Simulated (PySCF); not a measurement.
One ligand Y is varied and pulled off as a radical: Zn(OCH3)1–Y. Gas-phase values, no solvent. One relaxed conformer stands for each flexible species; it need not be the lowest. Multiplicities are imposed; where one is given, others were not computed. Strings in code marks are SMILES.

Quantity: electronic energy of homolysis of the metal–ligand bond (relaxed doublet parts, no counterpoise, zero-point or spin–orbit term), in kcal/mol.

Level 1: B3LYP-D3(BJ)/def2-TZVP // BP86-D3(BJ)/def2-SVP (PySCF)
Level 2: TPSSh-D3(BJ)/def2-TZVP // BP86-D3(BJ)/def2-SVP (PySCF)

```json
[
 {"species": "OH: [Zn(OCH3)(OH)]", "level 2": "94.6"},
 {"species": "SH: [Zn(OCH3)(SH)]", "level 2": "83.1"},
 {"species": "OCH3: [Zn(OCH3)2]", "level 2": "78.8"},
 {"species": "CH3: [Zn(OCH3)(CH3)]", "level 2": "72.4"},
 {"species": "Cl: [Zn(OCH3)(Cl)]", "level 2": "102.3"},
 {"species": "NH2: [Zn(OCH3)(NH2)]", "level 2": "80.0"},
 {"species": "N(CH3)2: [Zn(OCH3)(N(CH3)2)]", "level 2": "63.6"},
 {"species": "F: [Zn(OCH3)(F)]", "level 2": "118.4"},
 {"species": "Br: [Zn(OCH3)(Br)]", "level 2": "93.9"}
]
```

**Question.** What does level 1 give for each?

**Answer.** 
- OH: [Zn(OCH3)(OH)]: 93.6
- SH: [Zn(OCH3)(SH)]: 80.3
- OCH3: [Zn(OCH3)2]: 77.4
- CH3: [Zn(OCH3)(CH3)]: 71.9
- Cl: [Zn(OCH3)(Cl)]: 99.1
- NH2: [Zn(OCH3)(NH2)]: 79.4
- N(CH3)2: [Zn(OCH3)(N(CH3)2)]: 62.4
- F: [Zn(OCH3)(F)]: 117.5
- Br: [Zn(OCH3)(Br)]: 90.2
